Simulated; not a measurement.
in.yaml

```yaml
crystal:
  periodic: [false, false, false]
  atoms:
    - {symbol: B, position_ang: [0.000000, 0.000000, 0.063696]}
    - {symbol: Si, position_ang: [0.000000, 0.000000, -1.817242]}
    - {symbol: Cl, position_ang: [0.000000, 0.000000, 1.753546]}
basis:
  gaussian: {orbitals: 6-31G}
magnetization: {spin_polarized: false, initial_magnetization: 2}
correlation: {active_space: {ras: {orbitals: [6, 2, 16], electrons: 34, max_holes: 2, max_particles: 2}, fixed_orbitals: true}}
scf: {lower_state_search: off}
output: {forces: true}
```

```sh
$ dft run in.yaml --threads 1 --pin off --events-out ev --progress --plain --max-ram 2393MiB
```

**Question.** How does this run end?

**Answer.** Stopped by an error. The settings were drawn as a stress test.
```
these checks for a lower state are left out or cut short: starts, cluster_reference, orbital_swaps, neighbouring_geometries, increment
406 factors; integrals over basis functions are off by at most 1.5e-4 eV
mean field evaluation 1: about -21032.6475 eV, gradient 1.2e1 eV
mean field evaluation 2: about -21032.6526 eV, gradient 1.2e1 eV
mean field evaluation 4: about -21033.4321 eV, gradient 1.9e0 eV
mean field evaluation 8: about -21033.4663 eV, gradient 1.5e-3 eV
mean field -21033.46633602 eV, -772.9656308533 hartree, gradient 3.7e-6 eV, S^2 2.000000; 0 other end points of the search recorded, 0 dependent functions left out
reference -21033.46633602 eV, -772.9656308533 hartree; 19, 17 occupied and 16, 18 virtual orbitals, 406 factors
Error: 1 states are sought, and the space of determinants holds 0 states of this symmetry and spin
```

Cost: the run behind this (3 atoms in its input) lasted 0.27 s of wall time on one thread of Arm Neoverse V1. The host was shared, so the time is rough. The program was a development build.
